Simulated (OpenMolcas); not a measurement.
**triplet NClO, step by step**

Aim: a single-point energy (ROHF/STO-3G), then the energy (FCI/STO-3G) of triplet NClO. 

The calculation is run with OpenMolcas 26.06.

3 further runs of the same task are left out: 1 for a known fault of the program, 2 set aside as unsound or not needed.

### Step 1. The molecule

NClO: 3 atoms, total charge 0, spin state triplet. As SMILES of the parent species, `O=NCl`. The shape is that of a GFN2-xTB optimisation. That shape belongs to the parent species and isn't relaxed for this state.

Bond lengths: O1–N2 1.163 Å, N2–Cl3 1.793 Å. Angles: O1–N2–Cl3 115.6°.

### Step 2. A single-point energy at ROHF/STO-3G (run 1)

step1.input

```
>>> EXPORT MOLCAS_PRINT=2

&GATEWAY
 BASLIB = $CurrDir
 COORD
 3
 bohr
 O      1.88112787    -0.61612631     0.96876810
 N      0.01107380    -1.04197609    -0.10595694
 Cl    -1.89220167     1.65812129    -0.86281115
 BASIS = STO-3G
 GROUP = NoSym

&SEWARD

&SCF
 UHF
 SPIN = 3
 PRORBITALS = 1 1

&RASSCF
 FILEORB = $Project.UnaOrb
 SPIN = 3
 NACTEL = 2 0 0
 INACTIVE = 15
 RAS2 = 2
 OUTORBITALS = Canonical
 ORBLISTING = Nothing
```

The basis set STO-3G is read from a file made from the Basis Set Exchange's data (not shown).

Command:

```bash
$ export MOLCAS_MEM=1860
$ pymolcas step1.input > step1.log
```

The program printed:

```text
--- Start Module: gateway ---
[...]
--- Stop Module: gateway /rc=_RC_ALL_IS_WELL_ ---
[...]
      Basis functions           19
[...]
--- Start Module: scf ---
[...]
       Convergence after  20 Iterations
[...]
::    Total SCF energy                               -582.0403103666
[...]
      Total spin, S                                     1.0235725158
[...]
--- Stop Module: scf /rc=_RC_ALL_IS_WELL_ ---
--- Start Module: rasscf ---
[...]
      Number of active orbitals                  2
[...]
      Spin quantum number                      1.0
[...]
      Active orbitals                            2
[...]
      Number of CSFs                             1
[...]
      Number of root(s) required                 1
[...]
      Convergence after 15 iterations
[...]
      printout of CI-coefficients larger than  0.05 for root  1
      energy=    -582.029736
      conf/sym  11     Coeff  Weight
             1  uu   1.00000 1.00000
      Natural orbitals and occupation numbers for root  1
      sym 1:   1.000000   1.000000
      ************************************************************************************************************************
      *                                                    Final results                                                     *
[...]
::    RASSCF root number  1 Total energy:   -582.02973580
[...]
      Total electronic charge=   32.000000
      Total            charge=   -0.000000
[...]
      Dipole Moment (debye):
      Origin of the operator (angstrom)=   -0.2926    0.2732   -0.1316
                   X=  4.9490E-01               Y=  7.3587E-02               Z=  2.8022E-01           Total=  5.7347E-01
      Quadrupole Moment (debye*angstrom):
[...]
--- Stop Module: rasscf /rc=_RC_ALL_IS_WELL_ ---
[...]
```

Run time: 1.7 s. Hardware: 1 thread of Intel Xeon 6975P-C (Granite Rapids), shared host; peak memory 0.37 GiB.

### Step 3. The energy at FCI/STO-3G (run 2)

step2.input

```
&GATEWAY
BasLib
$CurrDir
Coord
3
bohr
O      1.88112787    -0.61612631     0.96876810
N      0.01107380    -1.04197609    -0.10595694
Cl    -1.89220167     1.65812129    -0.86281115
Basis
STO-3G
Group
NoSym
&SEWARD
&RASSCF
FileOrb
$CurrDir/step1.RasOrb
Spin
3
Nactel
18 0 0
Inactive
7
Ras2
12
CIRoot
3 3 1
OrbListing
Nothing
CIOnly
```

The basis set STO-3G is read from a file made from the Basis Set Exchange's data (not shown).

Command:

```bash
$ export MOLCAS_MEM=1860
$ pymolcas step2.input > step2.log
```

The program printed:

```text
--- Start Module: gateway ---
[...]
--- Stop Module: gateway /rc=_RC_ALL_IS_WELL_ ---
--- Start Module: seward ---
[...]
      Basis functions           19
--- Stop Module: seward /rc=_RC_ALL_IS_WELL_ ---
--- Start Module: rasscf ---
[...]
      Number of active orbitals                 12
[...]
      Spin quantum number                      1.0
[...]
      Active orbitals                           12
[...]
      Number of CSFs                         23166
[...]
      Number of root(s) required                 3
[...]
      printout of CI-coefficients larger than  0.05 for root  1
      energy=    -582.158699
      conf/sym  111111111111     Coeff  Weight
             1  22222222uu00   0.92211 0.85029
             2  2222222u2u00  -0.10402 0.01082
            10  222222220uu0  -0.13162 0.01732
            11  2222222uduu0   0.05184 0.00269
           190  22222u222u00   0.13355 0.01784
           195  22222u22duu0  -0.09658 0.00933
[...]
      Natural orbitals and occupation numbers for root  1
      sym 1:   1.997448   1.999297   1.985431   1.969444   1.963932   1.933612   1.997410   1.998084   1.020797   1.030808
               0.074668   0.029070
      Natural orbitals and occupation numbers for root  2
      sym 1:   1.997457   1.999772   1.998622   1.885635   1.986835   1.962952   1.963724   1.971366   1.074730   0.160512
               0.967937   0.030458
      Natural orbitals and occupation numbers for root  3
      sym 1:   1.998388   1.999665   1.991114   1.925701   1.976293   1.957219   1.101743   1.998021   1.888652   0.972841
               0.161798   0.028566
[...]
::    RASSCF root number  1 Total energy:   -582.15869888
::    RASSCF root number  2 Total energy:   -582.06271478
::    RASSCF root number  3 Total energy:   -582.04291407
[...]
      Total electronic charge=   32.000000
      Total            charge=   -0.000000
[...]
      Dipole Moment (debye):
      Origin of the operator (angstrom)=   -0.2926    0.2732   -0.1316
                   X= -3.4442E-01               Y=  9.8996E-01               Z= -8.3048E-02           Total=  1.0514E+00
      Quadrupole Moment (debye*angstrom):
[...]
--- Stop Module: rasscf /rc=_RC_ALL_IS_WELL_ ---
[...]
```

Run time: 9 s. Hardware: 1 thread of Intel Xeon 6975P-C (Granite Rapids), shared host; peak memory 0.37 GiB.

The roots found:

```
excited state  energy (eV)
            1        2.612
            2        3.151
```

### Step 4. Outcome

```
                                                            quantity          value
                                    run 1, ROHF/STO-3G: total energy  -582.02974 Eh
                                   run 1, ROHF/STO-3G: dipole moment         0.57 D
                                     run 2, FCI/STO-3G: total energy  -582.15870 Eh
run 2, FCI/STO-3G: lowest excitation energy within this active space        2.61 eV
```

In words: Excitation energies in a minimal basis are rough.
